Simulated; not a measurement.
Born–Oppenheimer molecular dynamics of CH3N2 (6 atoms, charge 0, multiplicity 2). It starts at the highest image of a converged band, a first-order saddle point between two minima.

Theory: UKS PBE/def2-TZVP.

```json
{
  "ensemble": "NVE (velocity Verlet)",
  "time step": "0.5 fs",
  "steps asked": "200",
  "starting velocities drawn for": "100 K",
  "seed": "6212"
}
```

First frame:

```xyz
6
Properties=species:S:1:pos:R:3
H 0.209 -0.184 -0.405
N 0.271 -1.085 0.377
C -0.138 1.108 -0.785
N -0.441 2.196 -1.085
H 0.786 -0.747 1.202
H -0.688 -1.288 0.696
```

Problem. What does the run give?

Solution. All steps were run.

```json
{
  "steps done": "200",
  "time covered": "100 fs",
  "mean temperature over the second half": "189 K",
  "spread of the potential energy over the second half": "8.5 meV per atom",
  "mean potential energy of the second half above the start": "-7.7 meV per atom"
}
```

The conserved energy stayed within 0.076 meV per atom of its start (net change 0.036 meV per atom), so the integration is sound. The kinetic energy rose, since the run started high on the potential surface and went downhill. It ends in pieces (CN + H3N), so much of that is their flight and rotation, not heat. A run of 0.1 ps of so small a system gives no equilibrium averages.

Problem. What happens to the structure?

Solution. Between its relaxed ends the band would form H1–C3 and break H1–N2. These pairs go: H1–C3 1.39 → 2.75 Å, H1–N2 1.19 → 1.00 Å. In the last frame they stand as before the step (other bonds may differ from the relaxed reactants and products). It ends as CN + H3N. Pairs count as bonded within 1.25 times the sum of covalent radii (0.12 Å more for H–H). This is one draw of velocities; another would differ in detail.

Problem. How do temperature and energy run in time?

Solution. 
```csv
time (fs),T (K),potential energy less start (eV),conserved less start (meV/atom)
0.0,100,0.000,0.00
3.0,43,0.030,0.07
6.0,55,0.024,0.04
9.0,66,0.018,0.03
12.0,43,0.030,0.07
15.0,87,0.007,0.01
18.0,60,0.021,0.06
21.0,104,-0.002,0.04
24.0,144,-0.023,0.01
27.0,116,-0.008,0.07
30.0,184,-0.043,0.02
33.0,210,-0.057,0.03
36.0,228,-0.066,0.06
39.0,286,-0.096,0.01
42.0,286,-0.096,0.05
45.0,329,-0.118,0.04
48.0,342,-0.125,0.01
51.0,311,-0.109,0.05
54.0,334,-0.121,0.03
57.0,284,-0.095,0.03
60.0,243,-0.073,0.05
63.0,236,-0.070,0.03
66.0,174,-0.038,0.03
69.0,130,-0.015,0.04
72.0,77,0.012,0.04
75.0,46,0.028,0.04
78.0,60,0.021,0.04
81.0,55,0.024,0.04
84.0,98,0.001,0.03
87.0,151,-0.026,0.05
90.0,186,-0.044,0.03
93.0,248,-0.076,0.03
96.0,277,-0.091,0.05
99.0,331,-0.119,0.02
```

The run took 3.9 min on 4 threads of Arm Neoverse N1 (shared host), peak memory 0.17 GiB.
